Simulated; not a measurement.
Surface energy of the (100) face of fcc Ag at several levels of theory

No measured value is used here.

```tsv
level (code)	value (J/m²)
LDA	1.30
PBE	(withheld)
PBEsol	1.12
```

Problem. Complete the blanks.

Solution. 
- PBE, value (J/m²): 0.83

Computed faces are unreconstructed. Each level is taken at its own relaxed cell. The program's density-functional and Hartree–Fock values are scalar-relativistic unless marked +SOC, with PAW data made under PBE.
